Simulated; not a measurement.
# Other spins and charges of CHGeSi, quartet at one geometry

Geometry (PBE0/def2-TZVP stationary point for this spin, not checked as a minimum):

```xyz
4

C     0.0000   -1.1672   -0.9187
Ge    0.0000    0.0516    0.7771
Si    0.0000    0.4463   -1.5809
H     0.0000   -2.2453   -1.0052
```

Basis cc-pVDZ. Correlated methods freeze the noble-gas cores and the filled d shells of p-block atoms. R marks a restricted (for open shells ROHF) determinant, U an unrestricted one. No spin–orbit coupling is included, and no scalar relativity.

Gaps are energies of the second state less the first, at fixed atoms, for a selection of the levels run; each method lands on the state that its own search finds for that charge and spin.

Unrestricted rows (U, and Kohn–Sham where it breaks symmetry) aren't spin-pure: their determinants' ⟨S²⟩ exceeds S(S+1) by up to 0.27, so they mix in states of higher spin, at the starting point too. For open shells CISD is restricted-active-space CI with the open shells as a complete middle space. A value is left out where its run failed or describes another state than the reference as far as symmetry and spin tell, or, spin-broken singlets apart, can't be checked.

Removing an electron, to the quintet: 8.952 eV at UCCSDT(Q).

```tsv
level	gap (eV)	error (meV)	⟨S²⟩ where 0.1 over S(S+1) (first / second)
UHF	7.629	-1323	4.02 / –
UCCSD	8.788	-164	4.02 / –
BCCD(T)	8.947	-5	– / –
UCCSDT	8.928	-24	4.02 / –
PBE	9.149	197	– / –
PBE0	9.058	106	– / –
B3LYP	9.091	139	– / –
wB97M-V	8.997	45	– / –
B2PLYP	9.016	64	– / –
RPA-PBE	9.111	159	– / –
```

**Question.** PBE gives -2.401 eV for doublet less quartet. Estimate what UCCSDT(Q) gives in cc-pVDZ.

**Answer.** UCCSDT(Q) in cc-pVDZ gives -2.299 eV, so against it PBE is off by -0.102 eV, of which a good part can be the reference's own basis and frozen-core error.

| level | gap (eV) | error (meV) | ⟨S²⟩ where 0.1 over S(S+1) (first / second) |
| --- | --- | --- | --- |
| UHF | -1.721 | 578 | 4.02 / 0.87 |
| UMP2 | -2.584 | -285 | 4.02 / 0.87 |
| CISD | -2.137 | 162 | – / – |
| UCCSD | -2.266 | 33 | 4.02 / 0.87 |
| BCCD(T) | -2.318 | -19 | – / – |
| UCCSDT | -2.295 | 4 | 4.02 / 0.87 |
| r2SCAN | -2.290 | 9 | – / – |
| wB97M-V | -2.465 | -166 | – / – |
| B2PLYP | -2.499 | -200 | – / – |
| RPA-PBE | -2.392 | -93 | – / – |

**Question.** PBE gives 3.117 eV for sextet less quartet. Estimate what UCCSDT(Q) gives in cc-pVDZ.

**Answer.** UCCSDT(Q) in cc-pVDZ gives 3.106 eV, so against it PBE is off by 0.011 eV, of which a good part can be the reference's own basis and frozen-core error.

| level | gap (eV) | error (meV) | ⟨S²⟩ where 0.1 over S(S+1) (first / second) |
| --- | --- | --- | --- |
| UHF | 2.076 | -1030 | 4.02 / – |
| UMP2 | 2.900 | -206 | 4.02 / – |
| CISD | 2.665 | -441 | – / – |
| UCCSD | 2.940 | -166 | 4.02 / – |
| UCCSD(T) | 3.065 | -41 | 4.02 / – |
| BCCD(T) | 3.089 | -17 | – / – |
| UCCSDT | 3.082 | -24 | 4.02 / – |
| r2SCAN | 2.910 | -196 | – / – |
| PBE0 | 2.920 | -186 | – / – |
| B3LYP | 3.106 | 0 | – / – |
| wB97M-V | 3.224 | 118 | – / – |
| B2PLYP | 3.116 | 10 | – / – |
| RPA-PBE | 3.192 | 86 | – / – |

In so small a basis the reference is far from its limit while semilocal and hybrid functionals are nearer theirs (RPA and double hybrids share part of the reference's basis error), so the functionals' errors here hold much of the reference's basis and frozen-core error, which can add to them or hide them.

Full CI isn't at hand for all of this; UCCSDT(Q) serves as the reference, and is uncertain by the last step of the cluster series or more. The frozen core follows each run's orbitals, which can shift R against U totals by a few meV for light atoms and by up to 0.1 eV past Ca.

Timing: 118 timed runs behind this (inputs of 4 atoms) took 2.2 s to 2.8 min of wall time each (median 10 s), on one thread of Intel Xeon Platinum 8488C. Among them: PBE/cc-pVDZ (7 runs), 2.6 to 7.5 s each; PBE0/cc-pVDZ (7 runs), 3 to 7.5 s each; r2SCAN/cc-pVDZ (7 runs), 4.2 to 16 s each; wB97M-V/cc-pVDZ (7 runs), 10 to 16 s each; BCCD(T)/cc-pVDZ (7 runs), 8 to 47 s each; CCSDT(Q)/cc-pVDZ (14 runs), 53 s to 2.8 min each. Launch command: `dft run in.yaml --threads 1 --pin off --events-out ev --progress --plain --max-ram 2393MiB`. The times give a sense of scale, and aren't a controlled comparison. The hosts were shared with other jobs. The program was a development build.
